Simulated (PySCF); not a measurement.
Where does 1-propanethiol take a proton?

Molecule: 1-propanethiol, `CCCS` (C3H8S). Non-hydrogen atoms are numbered in `[CH3:1][CH2:2][CH2:3][SH:4]`.

Level of theory: ωB97X-D3(BJ)/def2-TZVP single points in PySCF, grid level 2; every species was optimised with PBE0-D3(BJ)/def2-SVP. Thermal corrections: PBE0-D3(BJ)/def2-SVP frequencies, unscaled, ideal gas at 298.15 K and 1 bar, quasi-RRHO entropy.

```tsv
site	product	PA / kJ/mol	GB / kJ/mol
S4 (thiol sulfur)	CCC[SH2+]	812	781
```

PA is −ΔH and GB is −ΔG of B + H⁺ → BH⁺ in the gas phase. Sites whose products fell apart, merged with another or lost in a GFN2-xTB screen aren't listed.

In acetone the product from S4 is solvated 244 kJ/mol more strongly than the parent (electrostatics only).

Measured values (NIST Chemistry WebBook, evaluated or the median of agreeing entries): proton affinity (−ΔH) 795 kJ/mol (computed 812, difference 17); gas-phase basicity (−ΔG) 764 kJ/mol (computed 781, difference 17).

Run with `OMP_NUM_THREADS=1 python redox_run.py task.json out` on 1 thread of Arm Neoverse V2, a shared host. Structures, frequencies and single points: 4.6 min of wall time.
